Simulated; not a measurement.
TlSe (I4/mcm, No. 140) was calculated with r²SCAN (PAW).

Run with plane-wave cutoff 560 eV, 6×6×6 k mesh, Fermi–Dirac smearing 0.01 eV, scalar-relativistic PAW data made under PBE.

Computed at the level's own relaxed cell.

Question: Estimate the Γ–Γ gap, lattice parameter c and bulk modulus B0 that the calculation returns.

Answer: 
- Γ–Γ gap = 2.24 eV
- lattice parameter c = 7.083 Å
- bulk modulus B0 = 25.9 GPa

Note: the bulk modulus is −V dP/dV from two relaxed cells at ±2 % in volume.

Spin–orbit coupling is not included; with these elements it can move the gap by several tenths of an eV or more.

The computed numbers hold no vibrational or temperature effects.
